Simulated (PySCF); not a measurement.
Spectrum to structure. Theory: PySCF, TDDFT CAM-B3LYP/def2-SVPD, vertical, gas phase, core orbitals frozen in the response. Geometries: GFN2-xTB, one conformer each.

```
state  E (eV)       f  main configurations (H = HOMO, L = LUMO)
   S1    2.96  0.0000                               H-1→L (97%)
   S2    3.10  0.0064                                 H→L (99%)
   S3    6.36   0.185                  H-2→L (84%), H→L+4 (13%)
   S4    6.67  0.0016                               H-3→L (98%)
   S5    7.07  0.0000                               H→L+1 (95%)
   S6    7.36  0.0000   H-7→L (33%), H-4→L (30%), H-1→L+6 (29%)
   S7    7.56  0.0031                               H-5→L (93%)
   S8    7.62  0.0000                  H-4→L (66%), H-7→L (25%)
```

Task: Which structure fits?
A. `O=C1C=CC=C1`
B. `C=CC(N)=O`
C. `N#C[C@@H](O)C`

Result: A. Its S1, at 2.96 eV, is the lowest among the candidates; the nearest of the others has S1 at 4.84 eV. S1 is HOMO-1→LUMO (97%). Löwdin shares by element: HOMO carbon 87% or more; LUMO carbon 49% or more, oxygen 21% (atoms not listed hold the other 29%). At the same level the other candidates give, for their lowest levels:
- `C[C@H](O)C#N`: 7.45 eV (f 0.013); 7.63 eV (f 0.007); 8.11 eV (f 0.011); 8.26 eV (f 0.001); 8.63 eV (f 0.006); T1 6.39 eV; HOMO -10.54, LUMO 0.69 eV
- `C=CC(N)=O`: 4.84 eV (f 0.000); 6.30 eV (f 0.039); 6.74 eV (f 0.430); 7.27 eV (f 0.012); 7.44 eV (f 0.048); T1 3.97 eV; HOMO -9.03, LUMO -0.04 eV
Triplets come from the Tamm–Dancoff approximation.

Run times: 3 timed runs behind this (TDDFT CAM-B3LYP/def2-SVPD; inputs of 10 atoms) needed 11 to 17 s of wall time each, on one thread (processor not recorded).
